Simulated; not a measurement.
A run for the program: R-wB97M-V/def2-TZVPPD on H2O (SMILES O) with ghost functions. Files ending in .json are basis or fitting sets from the Basis Set Exchange.

Input:
```yaml
crystal:
  periodic: [false, false, false]
  atoms:
    - {symbol: O, position_ang: [0.59464903, -0.22441224, 3.02114324]}
    - {symbol: H, position_ang: [-0.22889100, 0.26915628, 3.14754384]}
    - {symbol: H, position_ang: [0.48160009, -1.07547103, 3.46236789]}
basis:
  gaussian:
    orbitals: def2-TZVPPD.json
    ghost_atoms:
      - {symbol: C, position_ang: [-2.09771241, 0.72574922, 0.84035237]}
      - {symbol: C, position_ang: [-0.80056510, 0.96829850, 0.63759021]}
      - {symbol: Ga, position_ang: [0.58591417, -0.44820562, 0.78712216]}
      - {symbol: H, position_ang: [-2.46736429, -0.27562250, 1.04768516]}
      - {symbol: H, position_ang: [-2.85899081, 1.50101804, 0.79122098]}
      - {symbol: H, position_ang: [-0.52258509, 1.99766768, 0.41582842]}
      - {symbol: H, position_ang: [0.04333480, -1.93381441, 0.80698346]}
      - {symbol: H, position_ang: [2.08954565, -0.13578614, 0.46329397]}
hamiltonian:
  xc: {name: wB97M-V}
scf: {lower_state_search: off}
```

It printed:

```
WARN dft: RAYON_NUM_THREADS=1 ignored (pool sized by the plan → 1); use --threads N
Functional definition: wB97M-V
these checks for a lower state are left out or cut short: stability, starts, cluster_reference, orbital_swaps, neighbouring_geometries, increment
integrals: 0.33 GiB planned
1244 factors; their error is unknown
integrals: 0.36 GiB planned
407 factors; integrals over basis functions are off by at most 3.6e-5 eV
mean field: 1.56 GiB planned
mean field evaluation 1: about -2076.7707 eV, gradient 4.4e1 eV
mean field evaluation 2: about -2075.9934 eV, gradient 5.1e1 eV
mean field evaluation 4: about -2079.9327 eV, gradient 2.9e-1 eV
mean field evaluation 8: about -2079.9355 eV, gradient 2.0e-2 eV
mean field -2079.93551039 eV, -76.4362201758 hartree, gradient 7.1e-6 eV, S^2 0.000000; 0 other end points of the search recorded, 0 dependent functions left out
reference -2079.93555624 eV, -76.4362218610 hartree; 5, 5 occupied and 282, 282 virtual orbitals, 1244 factors
Total energy: -2079.93555624 eV, -76.4362218610 hartree
Checks for a lower state left out: stability, starts, cluster_reference, orbital_swaps, neighbouring_geometries, increment
```

The calculation finished and met its thresholds.

Cost: around 12 core-seconds (rough).
